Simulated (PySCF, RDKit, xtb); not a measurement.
# Si2H4O: a search for the lowest isomer

Only the formula Si2H4O is given. Aim: find the structure of lowest free energy at 298.15 K, then its properties.

The funnel: GFN2-xTB relaxations, single points with a density functional, relaxations at PBE0-D3(BJ)/def2-SVP, harmonic vibrations (at GFN2-xTB), and a last energy at a higher level. All values are calculated.

1 further run of the same task is left out (set aside as unsound or not needed).

## (1) Candidates

A program enumerates the bonding patterns with one Lewis structure each (two rings at most, one unusual centre or charged pair), with their diastereomers. O–O, O–halogen and N–halogen bonds and N–N–N chains are not drawn. That gives 12 candidates.

```
label               SMILES     spin
 c122      O1[SiH2][SiH2]1  singlet
 c247          O[Si][SiH3]  triplet
 c299         [SiH]O[SiH3]  triplet
 c376         O[SiH2][SiH]  triplet
 c472        O=[SiH][SiH3]  singlet
 c576  [OH+]1[SiH-][SiH2]1  singlet
 c592          O[Si][SiH3]  singlet
 c608        O[SiH]=[SiH2]  singlet
 c751   [SiH2]=[O+][SiH2-]  singlet
 c886         [SiH]O[SiH3]  singlet
 c993   [OH2+][Si-]=[SiH2]  singlet
 c998         O[SiH2][SiH]  singlet
```

Candidates are built by distance geometry, with a force field where one applies, in up to four conformers (letters a to d). 16 starts with atoms placed at random are added, to find patterns that the rules miss.

## (2) Search with GFN2-xTB

All 31 starts are relaxed the same way. One of them, c886a (enumerated, embedded by distance geometry and MMFF94), in full:

The input, start.xyz:

```xyz
7
c886a
O     -0.284214     0.298222     2.346987
Si     0.669817     0.102276     3.686997
Si    -0.163490     0.840635     0.748096
H      1.136919     1.429538     4.131043
H     -1.445871     0.626117     0.090497
H      0.903500     0.161697     0.093127
H      0.103082     2.305548     0.800923
```

Started as:

```console
$ xtb start.xyz --gfn 2 --opt
```

What it wrote (excerpt; [...] marks lines left out):

```text
* xtb version 6.7.1
[...]
          :  # basis functions                  28          :
[...]
          :  # electrons                        18          :
[...]
          :  Hamiltonian                  GFN2-xTB          :
[...]
          :  net charge                          0          :
          :  unpaired electrons                  0          :
[...]
   *** convergence criteria satisfied after 14 iterations ***
[...]
   *** GEOMETRY OPTIMIZATION CONVERGED AFTER 13 ITERATIONS ***
[...]
   *** convergence criteria satisfied after 3 iterations ***
[...]
         ::                     SUMMARY                     ::
         :::::::::::::::::::::::::::::::::::::::::::::::::::::
         :: total energy              -9.615422955027 Eh    ::
         :: gradient norm              0.000662095412 Eh/a0 ::
         :: HOMO-LUMO gap              2.588722315326 eV    ::
         ::.................................................::
         :: SCC energy                -9.678193512394 Eh    ::
         :: -> isotropic ES            0.037536985860 Eh    ::
         :: -> anisotropic ES         -0.003419227012 Eh    ::
         :: -> anisotropic XC         -0.006873925432 Eh    ::
         :: -> dispersion             -0.004290148296 Eh    ::
         :: repulsion energy           0.062770557367 Eh    ::
         :: add. restraining           0.000000000000 Eh    ::
         :: total charge              -0.000000000000 e     ::
         :::::::::::::::::::::::::::::::::::::::::::::::::::::
[...]
         9        2.0000           -0.3278141              -8.9203 (HOMO)
        10                         -0.2326803              -6.3316 (LUMO)
[...]
          | TOTAL ENERGY               -9.615422955027 Eh   |
          | GRADIENT NORM               0.000662095412 Eh/α |
          | HOMO-LUMO GAP               2.588722315326 eV   |
           -------------------------------------------------
[...]
```

## (3) The minima found

31 of the 31 relaxations converged; the search merged 12 into others by its test of bonds and energy. 19 distinct structures remain:

```csv
label,start,SMILES after,spin,energy (kcal/mol),note
c886a,drawn and random,[SiH]O[SiH3],singlet,0.0,
c472a,drawn,O=[SiH][SiH3],singlet,4.2,
c742,random,[O][Si].[SiH4] ‡,singlet,19.6,fell apart
c001,random,[O][Si].[SiH4] ‡,singlet,19.9,fell apart
c916,random,O1[SiH2][SiH2]1,singlet,22.3,
c285,random,[O][SiH2][SiH2] ‡,singlet,31.1,
c751a,drawn,[SiH2][O][SiH2] ‡,singlet,33.9,
c592a,drawn,O[Si][SiH3],singlet,40.2,
c998a,drawn and random,O[SiH2][SiH],singlet,42.8,
c958,random,O[SiH2][SiH],singlet,45.6,
c608a,drawn and random,O[SiH]=[SiH2],singlet,48.6,
c523,random,O[SiH]=[SiH2],singlet,49.8,
c518,random,O[SiH]=[SiH2],singlet,50.0,
c299b,drawn,[SiH]O[SiH3],triplet,54.1,
c376a,drawn,O[SiH2][SiH],triplet,75.2,
c247a,drawn,O[Si][SiH3],triplet,76.4,
c376b,drawn,O[SiH2][SiH],triplet,77.6,
c019,random,[OH][SiH].[SiH2] ‡,singlet,81.9,loosely bound
c993a,drawn,[OH2].[Si][SiH2] ‡,singlet,106.4,fell apart
```

‡ marks the bonded skeleton alone, with all bonds drawn single: no Lewis structure was assigned that passes a check against the bond lengths.

GFN2-xTB has no spin polarisation, so it can't rank spin states and is rough for open shells.

## (4) Screening with a density functional

A choice of the minima (the low ones first, few conformers of a pattern, up to a cap) and the lowest that fell apart get a single point at r2SCAN-D4/def2-SVP on the tight-binding geometry, and one at HF/STO-3G for comparison. Some singlets are also tried as triplets at the same geometry (label ending in t). The first, c886a:

The input, input.py:

```python
from pyscf import gto, dft

molecule = gto.M(
    atom='''
O     -0.044468     0.254179     2.247060
Si     0.368945     0.128377     3.820262
Si    -0.119334     0.879587     0.760219
H      1.143635     1.395449     3.958294
H     -1.471862     0.574637     0.303194
H      0.928108     0.206695    -0.006251
H      0.114720     2.325109     0.814893
''',
    charge=0,
    basis='def2-svp',
    verbose=3,
    max_memory=3720,
)

mf = dft.RKS(molecule)
mf.xc = 'r2scan'
mf = mf.density_fit(auxbasis='def2-universal-jkfit')
mf.conv_tol = 1e-09
mf.max_cycle = 100
mf.grids.level = 3
mf.disp = 'd4'
mf.kernel()
if not mf.converged:
    mf = mf.newton().run(mf.mo_coeff, mf.mo_occ)

e_tot = mf.e_tot
print('Final energy', e_tot)
```

Started as:

```console
$ OMP_NUM_THREADS=2 python input.py
```

What it wrote:

```text
converged SCF energy = -656.277860114364
Final energy -656.2778601143643
```

Run time: 5.1 s. Hardware: 2 threads of Arm Neoverse V2, shared host; peak memory 0.34 GiB.

Relative energies in kcal/mol, each column from its lowest structure that stays in one piece:

| label | SMILES | spin | GFN2-xTB | HF/STO-3G | r2SCAN-D4/def2-SVP |
| --- | --- | --- | --- | --- | --- |
| c916 | O1[SiH2][SiH2]1 | singlet | 22.3 | 23.6 | 0.0 |
| c886a | [SiH]O[SiH3] | singlet | 0.0 | 0.0 | 0.6 |
| c472a | O=[SiH][SiH3] | singlet | 4.2 | 32.2 | 17.7 |
| c742 | [O][Si].[SiH4] ‡ | singlet | 19.6 | 31.6 | 22.1 |
| c299b | [SiH]O[SiH3] | triplet | 54.1 | 43.8 | 29.8 |
| c751a | [SiH2][O][SiH2] ‡ | singlet | 33.9 | 80.2 | 34.7 |
| c285 | [O][SiH2][SiH2] ‡ | singlet | 31.1 | 105.9 | 50.4 |
| c916t | O1[SiH2][SiH2]1 | triplet | – | – | 74.8 |
| c472at | O=[SiH][SiH3] | triplet | – | – | 85.7 |

‡ marks the bonded skeleton alone, with all bonds drawn single: no Lewis structure was assigned that passes a check against the bond lengths.

## (5) Relaxing the best candidates

3 candidates are relaxed at PBE0-D3(BJ)/def2-SVP (chosen among the lowest in one piece). The first, c916:

The input, job.py:

```python
# O1[SiH2][SiH2]1
from pyscf import gto, dft
from pyscf.geomopt.geometric_solver import kernel as optimise

mol = gto.Mole()
mol.atom = [
    ('O', (-0.089757, -0.479045, -1.014338)),
    ('Si', (-0.041508, -0.910664, 0.627641)),
    ('Si', (0.703840, 0.907100, -0.441719)),
    ('H', (2.035153, 0.985386, -1.022476)),
    ('H', (0.777546, -2.101084, 0.794353)),
    ('H', (-1.399321, -1.019123, 1.137805)),
    ('H', (-0.131723, 2.077540, -0.662016)),
]
mol.charge = 0
mol.verbose = 3
mol.spin = 0
mol.basis = 'def2-svp'
mol.max_memory = 3720
mol.build()

mf = dft.RKS(mol)
mf.xc = 'pbe0'
mf = mf.density_fit(auxbasis='def2-universal-jkfit')
mf.grids.level = 3
mf.max_cycle = 100
mf.disp = 'd3bj'
mf.conv_tol = 1e-09
converged, mol_eq = optimise(mf, maxsteps=120, convergence_set='GAU')
print('converged:', converged)
print(mol_eq.tostring())

mf.reset(mol_eq)
mol = mol_eq
mf.kernel()
if not mf.converged:
    mf = mf.newton().run(mf.mo_coeff, mf.mo_occ)
e_final = mf.e_tot
print('Final energy', e_final)
```

Started as:

```console
$ OMP_NUM_THREADS=2 python job.py
```

What it wrote:

```text
#|     Arguments passed to driver run_optimizer():      |#
convergence_set           GAU
maxiter                   120
----------------------------------------------------------
Custom engine selected.
Bonds will be generated from interatomic distances less than 1.20 times sum of covalent radii
21 internal coordinates being used (instead of 21 Cartesians)
Internal coordinate system (atoms numbered from 1):
Distance 1-2
Distance 1-3
Distance 2-3
Distance 2-5
Distance 2-6
Distance 3-4
Distance 3-7
Angle 2-1-3
Angle 1-2-3
Angle 1-2-5
Angle 1-2-6
Angle 3-2-6
Angle 5-2-6
Angle 1-3-2
Angle 1-3-4
Angle 1-3-7
Angle 2-3-7
Angle 4-3-7
Out-of-Plane 2-3-5-6
Out-of-Plane 3-2-4-7
Dihedral 3-1-2-5
Dihedral 3-1-2-6
Dihedral 2-1-3-4
Dihedral 2-1-3-7
Dihedral 1-2-3-4
Dihedral 1-2-3-7
Dihedral 5-2-3-1
Dihedral 5-2-3-4
Dihedral 5-2-3-7
Dihedral 6-2-3-1
Dihedral 6-2-3-4
Dihedral 6-2-3-7
Translation-X 1-7
Translation-Y 1-7
Translation-Z 1-7
Rotation-A 1-7
Rotation-B 1-7
Rotation-C 1-7
> ===== Optimization Info: ====
> Job type: Energy minimization
> Maximum number of optimization cycles: 120
> Initial / maximum trust radius (Angstrom): 0.100 / 0.300
> Convergence Criteria:
> Will converge when all 5 criteria are reached:
>  |Delta-E| < 1.00e-06
>  RMS-Grad  < 3.00e-04
>  Max-Grad  < 4.50e-04
>  RMS-Disp  < 1.20e-03
>  Max-Disp  < 1.80e-03
> === End Optimization Info ===

Geometry optimization cycle 1
Cartesian coordinates (Angstrom)
 Atom        New coordinates             dX        dY        dZ
   O  -0.089757  -0.479045  -1.014338    0.000000  0.000000  0.000000
  Si  -0.041508  -0.910664   0.627641    0.000000  0.000000  0.000000
  Si   0.703840   0.907100  -0.441719    0.000000  0.000000  0.000000
   H   2.035153   0.985386  -1.022476    0.000000  0.000000  0.000000
   H   0.777546  -2.101084   0.794353    0.000000  0.000000  0.000000
   H  -1.399321  -1.019123   1.137805    0.000000  0.000000  0.000000
   H  -0.131723   2.077540  -0.662016    0.000000  0.000000  0.000000

WARN: Mole.unit (angstrom) is changed to Bohr

converged SCF energy = -656.043562299546
--------------- DFRKS_Scanner gradients ---------------
         x                y                z
0 O     0.0046627512     0.0055275493     0.0125875060
1 Si    -0.0049492065    -0.0129717929     0.0110220339
2 Si     0.0069120148     0.0146653340    -0.0059232105
3 H    -0.0137485964    -0.0058060522     0.0019080955
4 H    -0.0067891371     0.0109557891    -0.0079182612
5 H     0.0103929407     0.0021449367    -0.0108594201
6 H     0.0035168462    -0.0144880720    -0.0008056540
----------------------------------------------
cycle 1: E = -656.0435623  dE = -656.044  norm(grad) = 0.0416122
Step    0 : Gradient = 1.573e-02/1.773e-02 (rms/max) Energy = -656.0435622995
Hessian Eigenvalues: 2.82279e-02 3.62061e-02 3.87985e-02 ... 1.90295e-01 3.36098e-01 3.38573e-01

Geometry optimization cycle 2
Cartesian coordinates (Angstrom)
 Atom        New coordinates             dX        dY        dZ
   O  -0.102392  -0.509031  -1.075974   -0.012635 -0.029986 -0.061636
  Si  -0.050123  -0.926718   0.583864   -0.008615 -0.016054 -0.043777
  Si   0.689893   0.885401  -0.480233   -0.013947 -0.021699 -0.038514
   H   2.076625   1.031095  -1.012595    0.041472  0.045709  0.009881
   H   0.785494  -2.135165   0.847078    0.007948 -0.034081  0.052725
   H  -1.411571  -1.008366   1.190208   -0.012250  0.010757  0.052403
   H  -0.133518   2.120843  -0.633921   -0.001795  0.043303  0.028095
converged SCF energy = -656.048421862464
--------------- DFRKS_Scanner gradients ---------------
         x                y                z
0 O     0.0018513376     0.0022412432     0.0047686469
1 Si    -0.0011093260    -0.0030940274     0.0024737056
2 Si     0.0015207042     0.0031568167    -0.0017628741
3 H     0.0009094988    -0.0020631555    -0.0013422610
4 H     0.0014460568    -0.0008258050    -0.0020048180
5 H    -0.0019475296     0.0012261348    -0.0017296577
6 H    -0.0026939590    -0.0006125702    -0.0003908148
----------------------------------------------
cycle 2: E = -656.048421862  dE = -0.00485956  norm(grad) = 0.00965662
Step    1 : Displace = 5.713e-02/6.947e-02 (rms/max) Trust = 1.000e-01 (=) Grad = 3.650e-03/5.585e-03 (rms/max) E (change) = -656.0484218625 (-4.860e-03) Quality = 1.128
Hessian Eigenvalues: 2.81948e-02 3.22864e-02 3.71612e-02 ... 2.27230e-01 3.30655e-01 3.36576e-01

Geometry optimization cycle 3
Cartesian coordinates (Angstrom)
 Atom        New coordinates             dX        dY        dZ
   O  -0.109968  -0.522522  -1.104311   -0.007576 -0.013492 -0.028338
  Si  -0.052440  -0.929350   0.564246   -0.002317 -0.002632 -0.019618
  Si   0.682431   0.872990  -0.492914   -0.007462 -0.012411 -0.012681
   H   2.074451   1.049775  -0.999206   -0.002174  0.018680  0.013389
   H   0.776548  -2.132271   0.866347   -0.008946  0.002894  0.019269
   H  -1.396638  -1.008686   1.207243    0.014934 -0.000320  0.017035
   H  -0.117939   2.125470  -0.624079    0.015579  0.004627  0.009842
converged SCF energy = -656.048977677249
--------------- DFRKS_Scanner gradients ---------------
         x                y                z
0 O     0.0004971067     0.0004976005     0.0009214047
1 Si    -0.0002651517    -0.0011951236     0.0007833327
2 Si     0.0005411030     0.0009829688    -0.0008358329
3 H     0.0007725917    -0.0005011876    -0.0004608250
4 H     0.0007047125    -0.0006307234    -0.0003590366
5 H    -0.0010433272     0.0006920846    -0.0002328787
6 H    -0.0012417088     0.0001825134     0.0001955741
----------------------------------------------
cycle 3: E = -656.048977677  dE = -0.000555815  norm(grad) = 0.00327605
Step    2 : Displace = 2.291e-02/3.206e-02 (rms/max) Trust = 1.414e-01 (+) Grad = 1.238e-03/1.453e-03 (rms/max) E (change) = -656.0489776772 (-5.558e-04) Quality = 1.258
Hessian Eigenvalues: 2.78299e-02 2.90293e-02 3.82552e-02 ... 2.18239e-01 3.30457e-01 3.36464e-01

Geometry optimization cycle 4
Cartesian coordinates (Angstrom)
 Atom        New coordinates             dX        dY        dZ
   O  -0.116560  -0.524911  -1.112605   -0.006592 -0.002389 -0.008294
  Si  -0.054107  -0.928777   0.558104   -0.001667  0.000573 -0.006142
  Si   0.678791   0.868865  -0.495540   -0.003640 -0.004125 -0.002625
   H   2.071976   1.051276  -0.990820   -0.002474  0.001501  0.008386
   H   0.776211  -2.125784   0.870170   -0.000337  0.006488  0.003823
   H  -1.389684  -1.016924   1.213544    0.006954 -0.008238  0.006301
   H  -0.106576   2.128617  -0.626795    0.011362  0.003147 -0.002716
converged SCF energy = -656.04904343092
--------------- DFRKS_Scanner gradients ---------------
         x                y                z
0 O    -0.0000615798    -0.0000368321    -0.0002822441
1 Si     0.0001465073    -0.0003009430     0.0002350332
2 Si     0.0002388645     0.0001029575    -0.0001996365
3 H     0.0000631465    -0.0000058415     0.0000161143
4 H     0.0000451510    -0.0000350696     0.0000303504
5 H    -0.0001795408     0.0003098216    -0.0000132216
6 H    -0.0002886465    -0.0000058749     0.0002254755
----------------------------------------------
cycle 4: E = -656.049043431  dE = -6.57537e-05  norm(grad) = 0.000794137
Step    3 : Displace = 9.489e-03/1.200e-02 (rms/max) Trust = 2.000e-01 (+) Grad = 3.002e-04/4.090e-04 (rms/max) E (change) = -656.0490434309 (-6.575e-05) Quality = 1.129
Hessian Eigenvalues: 2.73204e-02 2.87325e-02 3.86937e-02 ... 2.17240e-01 3.34522e-01 3.36369e-01

Geometry optimization cycle 5
Cartesian coordinates (Angstrom)
 Atom        New coordinates             dX        dY        dZ
   O  -0.119201  -0.523859  -1.112327   -0.002640  0.001053  0.000279
  Si  -0.055005  -0.928343   0.557958   -0.000899  0.000434 -0.000146
  Si   0.677860   0.868950  -0.495163   -0.000931  0.000085  0.000377
   H   2.071976   1.048382  -0.988201    0.000000 -0.002893  0.002620
   H   0.778608  -2.122981   0.869066    0.002397  0.002802 -0.001103
   H  -1.388793  -1.023453   1.215017    0.000891 -0.006529  0.001473
   H  -0.102073   2.131038  -0.631398    0.004503  0.002422 -0.004602
converged SCF energy = -656.04905045974
--------------- DFRKS_Scanner gradients ---------------
         x                y                z
0 O    -0.0001189315    -0.0000378808    -0.0002583534
1 Si     0.0001340524    -0.0001212459     0.0001354682
2 Si     0.0001419351    -0.0000078043    -0.0000616910
3 H    -0.0000609103     0.0000366402     0.0000616998
4 H    -0.0000503117     0.0000635815     0.0000352393
5 H    -0.0000046921     0.0001517774    -0.0000269653
6 H    -0.0000760768    -0.0000567191     0.0001265512
----------------------------------------------
cycle 5: E = -656.04905046  dE = -7.02882e-06  norm(grad) = 0.000472061
Step    4 : Displace = 4.316e-03/6.598e-03 (rms/max) Trust = 2.828e-01 (+) Grad = 1.784e-04/2.869e-04 (rms/max) E (change) = -656.0490504597 (-7.029e-06) Quality = 1.472
Hessian Eigenvalues: 2.34744e-02 2.83031e-02 3.14569e-02 ... 2.29686e-01 3.27319e-01 3.36260e-01

Geometry optimization cycle 6
Cartesian coordinates (Angstrom)
 Atom        New coordinates             dX        dY        dZ
   O  -0.120644  -0.522826  -1.111131   -0.001444  0.001033  0.001196
  Si  -0.055632  -0.928192   0.558435   -0.000627  0.000151  0.000477
  Si   0.677445   0.869433  -0.494597   -0.000415  0.000483  0.000566
   H   2.072679   1.044791  -0.986430    0.000703 -0.003591  0.001770
   H   0.781635  -2.121005   0.867430    0.003027  0.001976 -0.001636
   H  -1.388560  -1.030140   1.215986    0.000233 -0.006688  0.000969
   H  -0.098272   2.133398  -0.636541    0.003801  0.002360 -0.005143
converged SCF energy = -656.049053310249
--------------- DFRKS_Scanner gradients ---------------
         x                y                z
0 O    -0.0000702398     0.0000152341    -0.0000644500
1 Si     0.0000439468    -0.0000032754     0.0000427609
2 Si     0.0000238546    -0.0000322323     0.0000044660
3 H    -0.0000479704     0.0000225970     0.0000287908
4 H    -0.0000375443     0.0000409355     0.0000050278
5 H     0.0000330134     0.0000150102    -0.0000209310
6 H     0.0000210879    -0.0000298485     0.0000162449
----------------------------------------------
cycle 6: E = -656.04905331  dE = -2.85051e-06  norm(grad) = 0.00015755
Step    5 : Displace = 4.193e-03/6.394e-03 (rms/max) Trust = 3.000e-01 (+) Grad = 5.955e-05/9.654e-05 (rms/max) E (change) = -656.0490533102 (-2.851e-06) Quality = 1.170
Hessian Eigenvalues: 2.31603e-02 2.82269e-02 3.04440e-02 ... 2.26443e-01 3.24187e-01 3.36272e-01

Geometry optimization cycle 7
Cartesian coordinates (Angstrom)
 Atom        New coordinates             dX        dY        dZ
   O  -0.119988  -0.523140  -1.110974    0.000656 -0.000314  0.000157
  Si  -0.055377  -0.928478   0.558491    0.000255 -0.000287  0.000056
  Si   0.677763   0.869330  -0.494631    0.000318 -0.000103 -0.000034
   H   2.073194   1.044091  -0.986472    0.000515 -0.000700 -0.000042
   H   0.782385  -2.121157   0.867222    0.000750 -0.000151 -0.000208
   H  -1.388419  -1.031185   1.215894    0.000141 -0.001044 -0.000092
   H  -0.097794   2.133397  -0.637468    0.000478 -0.000001 -0.000927
converged SCF energy = -656.049053426218
--------------- DFRKS_Scanner gradients ---------------
         x                y                z
0 O    -0.0000287176     0.0000222672    -0.0000078272
1 Si     0.0000100806     0.0000042242     0.0000208809
2 Si    -0.0000041500    -0.0000170218     0.0000002280
3 H    -0.0000125969     0.0000084924     0.0000040843
4 H    -0.0000128774     0.0000084537    -0.0000050535
5 H     0.0000062876     0.0000020533    -0.0000045450
6 H     0.0000079529    -0.0000000488     0.0000041037
----------------------------------------------
cycle 7: E = -656.049053426  dE = -1.1597e-07  norm(grad) = 5.38432e-05
Step    6 : Displace = 4.846e-04/7.174e-04 (rms/max) Trust = 3.000e-01 (=) Grad = 2.035e-05/3.717e-05 (rms/max) E (change) = -656.0490534262 (-1.160e-07) Quality = 0.968
Hessian Eigenvalues: 2.31603e-02 2.82269e-02 3.04440e-02 ... 2.26443e-01 3.24187e-01 3.36272e-01
Converged! =D

converged: True
O          -0.11998849       -0.52314041       -1.11097405
Si         -0.05537694       -0.92847835        0.55849051
Si          0.67776316        0.86933035       -0.49463061
H           2.07319415        1.04409096       -0.98647209
H           0.78238506       -2.12115674        0.86722198
H          -1.38841899       -1.03118453        1.21589413
H          -0.09779381        2.13339673       -0.63746824
converged SCF energy = -656.049053426225
Final energy -656.0490534262249
```

Wall time 19 s (2 threads of Arm Neoverse V2, shared host); peak memory 0.73 GiB.

Energy change by step (eV): 0.0000, -0.1322, -0.1474, -0.1491, -0.1493, -0.1494, -0.1494.

After the run. Bond lengths: O1–Si2 1.719 Å, O1–Si3 1.719 Å, Si2–Si3 2.209 Å, Si3–H4 1.490 Å, Si2–H5 1.490 Å, Si2–H6 1.490 Å, Si3–H7 1.490 Å. Some angles: O1–Si2–Si3 50.0°, Si2–O1–Si3 79.9°, O1–Si3–Si2 50.0°, O1–Si2–H5 114.3°, O1–Si2–H6 114.3°, Si3–Si2–H5 124.3°, Si3–Si2–H6 124.3°, O1–Si3–H4 114.3°, O1–Si3–H7 114.3°, Si2–Si3–H4 124.3°.

(Part 1 of 3 ends here.)
